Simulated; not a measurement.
Reactions of `C=C=CCN`.

Computed with an electronic-structure code on PBE0-D4/def2-TZVP structures; ΔE is electronic, products minus reactants. CCSD(T)/CBS is the MP2 limit (def2-TZVPP, def2-QZVPP) plus CCSD(T) − MP2 in def2-TZVPP, frozen cores. This one scheme is used for every species. DFT in def2-TZVPP. Triplets are unrestricted, without spin–orbit coupling. One conformer a species, not always the lowest.

```json
{"reaction": "`C=C=CCN` → `CCC1=NC1`", "CCSD(T)/CBS(def2) (kJ/mol)": "?"}
{"reaction": "`C=C=CCN` → `C=C=CN` + `[CH2]` (triplet)", "CCSD(T)/CBS(def2) (kJ/mol)": "432"}
{"reaction": "`C=C=CCN` + CH₃NH₂ → `CNCN` + `C=C=C`", "CCSD(T)/CBS(def2) (kJ/mol)": "16"}
{"reaction": "`C=C=CCN` → `CC(C)C#N`", "CCSD(T)/CBS(def2) (kJ/mol)": "?"}
{"reaction": "`C=C=CCN` + `C=N` → `C=C=CN=C` + CH₃NH₂", "CCSD(T)/CBS(def2) (kJ/mol)": "17"}
{"reaction": "`C=C=CCN` → `CC1=C(N)C1`", "CCSD(T)/CBS(def2) (kJ/mol)": "46"}
```

(1) Fill in the missing values. (An estimate is asked.)

Largest T1 diagnostic: 0.013, for `C=C=CN=C`.

Answers

(1) The calculation gave: `C=C=CCN` → `CCC1=NC1`: +2.3 kJ/mol; `C=C=CCN` → `CC(C)C#N`: -167.6 kJ/mol.

Wall-clock times of runs on species here (3 to 12 atoms): PBE0-D4/def2-TZVPP single point (11 runs), 0.5 to 3.7 s each; PBE0-D4/def2-TZVP vibrational analysis (11 runs), 1.9 s to 2.9 min each. They ran on 2 to 4 threads of various AMD EPYC, Arm Neoverse and Intel Xeon processors (where recorded). Some hosts were shared, and the program was a development build.
